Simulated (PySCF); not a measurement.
Geometries of 3 isomers of C4H9NO, from PBE0-D3(BJ)/def2-SVP geometry optimisation, gas phase in PySCF 2.14.0. One conformer each, no zero-point energy, no frequencies.

Task: Which isomer lies lowest at this level?
A.
```xyz
15
angstrom
C     -1.712   -0.456    0.479
C     -0.827    0.534   -0.263
N      0.590    0.279   -0.093
C      1.210   -0.750   -0.880
C      1.285    0.989    0.835
O      0.824    1.847    1.552
H     -1.525   -1.494    0.162
H     -2.774   -0.238    0.292
H     -1.536   -0.389    1.563
H     -1.053    0.524   -1.343
H     -1.009    1.551    0.112
H      1.138   -0.530   -1.960
H      2.275   -0.821   -0.617
H      0.752   -1.738   -0.703
H      2.363    0.691    0.864
```
B.
```xyz
15
angstrom
C     -2.126   -0.231    0.194
C     -1.127   -0.109   -0.946
N      0.226   -0.412   -0.550
C      1.206    0.536   -0.489
C      2.541    0.024    0.008
O      1.024    1.693   -0.810
H     -2.146   -1.253    0.608
H     -1.873    0.462    1.010
H     -3.143    0.005   -0.154
H     -1.100    0.922   -1.326
H     -1.424   -0.760   -1.787
H      0.438   -1.348   -0.229
H      2.457   -0.347    1.041
H      2.905   -0.804   -0.620
H      3.264    0.847   -0.021
```
C.
```xyz
15
angstrom
C     -2.215   -0.424   -0.305
C     -0.753   -0.417   -0.716
C      0.158    0.177    0.343
C      1.609    0.263   -0.104
N      2.486    0.618    0.873
O      1.961    0.045   -1.245
H     -2.587    0.597   -0.120
H     -2.849   -0.869   -1.086
H     -2.374   -1.003    0.619
H     -0.414   -1.441   -0.944
H     -0.613    0.147   -1.651
H     -0.173    1.198    0.606
H      0.104   -0.404    1.281
H      2.197    0.798    1.823
H      3.462    0.715    0.628
```

Result: C. That is `CCCC(N)=O`, 2.6 kcal/mol below the next.

```json
{"SMILES": "CCCC(N)=O", "atoms numbered as above": "[CH3:1][CH2:2][CH2:3][C:4]([NH2:5])=[O:6]", "E (Eh)": "-287.31218", "relative (kcal/mol)": "0.0", "relative (kJ/mol)": "0.0", "dipole (D)": "3.61"}
{"SMILES": "CCNC(C)=O", "atoms numbered as above": "[CH3:1][CH2:2][NH:3][C:4]([CH3:5])=[O:6]", "E (Eh)": "-287.30802", "relative (kcal/mol)": "2.6", "relative (kJ/mol)": "10.9", "dipole (D)": "3.66"}
{"SMILES": "CCN(C)C=O", "atoms numbered as above": "[CH3:1][CH2:2][N:3]([CH3:4])[CH:5]=[O:6]", "E (Eh)": "-287.29359", "relative (kcal/mol)": "11.7", "relative (kJ/mol)": "48.8", "dipole (D)": "3.75"}
```

As drawn, the lowest has an N–H bond, which the highest lacks.

Timing: 3 timed runs behind this (PBE0-D3(BJ)/def2-SVP geometry optimisation; inputs of 15 atoms) took 36 to 84 s of wall time each, on one thread of Arm Neoverse V1 or Intel Xeon Platinum 8375C. The hosts were shared, so the times are rough.
